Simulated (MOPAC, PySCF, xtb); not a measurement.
Noncovalent pair: CH4 (SMILES C) (first 5 atoms) with CH4 (SMILES C); geometry from B3LYP-D3(BJ)/def2-TZVP, rigid monomers moved along the line of their centres of mass till C1···C6 is 3.31 Å.
(charge 0, multiplicity 1):
```json
[
 {"atom": "C", "x (Å)": "0.0422", "y (Å)": "-0.1121", "z (Å)": "0.0652"},
 {"atom": "H", "x (Å)": "-0.0644", "y (Å)": "-1.0933", "z (Å)": "0.5255"},
 {"atom": "H", "x (Å)": "0.0789", "y (Å)": "-0.2194", "z (Å)": "-1.0181"},
 {"atom": "H", "x (Å)": "-0.8074", "y (Å)": "0.5108", "z (Å)": "0.3411"},
 {"atom": "H", "x (Å)": "0.9616", "y (Å)": "0.3540", "z (Å)": "0.4163"},
 {"atom": "C", "x (Å)": "-0.0338", "y (Å)": "0.0897", "z (Å)": "3.3679"},
 {"atom": "H", "x (Å)": "-0.2500", "y (Å)": "1.0531", "z (Å)": "2.9086"},
 {"atom": "H", "x (Å)": "-0.7850", "y (Å)": "-0.6353", "z (Å)": "3.0579"},
 {"atom": "H", "x (Å)": "0.9504", "y (Å)": "-0.2503", "z (Å)": "3.0487"},
 {"atom": "H", "x (Å)": "-0.0503", "y (Å)": "0.1906", "z (Å)": "4.4522"}
]
```

Counterpoise-corrected where a basis set is named; no monomer relaxation. Rows marked so take none.

Rows in 3-21G carry no dispersion term and start afresh at each structure. The state that PM7 reach isn't checked; PM7 holds dispersion and hydrogen-bond terms.

Run with MOPAC for PM7 (differences of heats of formation); PySCF for 3-21G rows; xtb for the GFN methods. 

Question: One of these levels gives 0.80 kcal/mol for the interaction energy. Which one is it?
A. PM7
B. B3LYP/3-21G (no counterpoise)
C. GFN2-xTB

Answer: B, B3LYP/3-21G (no counterpoise). The others give -0.19 (PM7), 0.13 (GFN2-xTB)
